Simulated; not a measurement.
C$_{4}$H$_{10}$, charge -1, doublet, at the geometry of the source list (a state made from the parent by changing its charge; the spin is typed, not shown lowest) (a gas-phase anion, which may not be bound at this level). Base run: HF/3-21G.

Here is a job for the program.
Input:
```yaml
crystal:
  periodic: [false, false, false]
  atoms:
    - {symbol: C, position_ang: [-0.03590000, 1.36340000, -0.48850000]}
    - {symbol: C, position_ang: [0.02980000, 0.12190000, 0.39650000]}
    - {symbol: C, position_ang: [1.26030000, -0.71250000, 0.05250000]}
    - {symbol: C, position_ang: [-1.23910000, -0.71120000, 0.23980000]}
    - {symbol: H, position_ang: [0.85810000, 1.97080000, -0.36510000]}
    - {symbol: H, position_ang: [-0.11450000, 1.07820000, -1.53570000]}
    - {symbol: H, position_ang: [-0.90090000, 1.97170000, -0.23340000]}
    - {symbol: H, position_ang: [0.10820000, 0.44330000, 1.44170000]}
    - {symbol: H, position_ang: [2.16890000, -0.12850000, 0.18190000]}
    - {symbol: H, position_ang: [1.21320000, -1.04820000, -0.98150000]}
    - {symbol: H, position_ang: [1.32210000, -1.58850000, 0.69450000]}
    - {symbol: H, position_ang: [-1.20550000, -1.58720000, 0.88380000]}
    - {symbol: H, position_ang: [-2.11770000, -0.12630000, 0.50310000]}
    - {symbol: H, position_ang: [-1.34700000, -1.04690000, -0.78970000]}
basis:
  gaussian:
    orbitals: 3-21G.json
hamiltonian:
  xc: hf
total_charge: -1
magnetization: {spin_polarized: true, initial_magnetization: 1}
```
The basis file holds 3-21G in the JSON format of the Basis Set Exchange.

The base run was repeated with changes; each row names its change, and settings that it needs were set with it.

| change | ΔE vs base (mEh) |
|---|---|
| base | 0.000 |
| fitting.mean_field = def2-universal-JKFIT | 0.069 |
| forces = on | 0.000 |
| point_charge = charge:-1.0 position_ang:2.5569, 3.1098, 3.2599 | 95.584 |
| lower_state_search = light | 0.000 |
| point_charge = charge:0.5 position_ang:3.0666, 4.1255, -0.642 | -56.463 |
| point_charge = charge:1.0 position_ang:-3.3028, 2.0386, 3.431 | -110.0 |
| lower_state_search = off | 0.000 |
| lower_state_search = full | 0.000 |
| nuclear_model = gaussian | 0.010 |
| fitting.mean_field = cc-pVTZ-JKFIT | 0.050 |

A gas-phase anion may not be bound at this level; its values then depend on the basis.
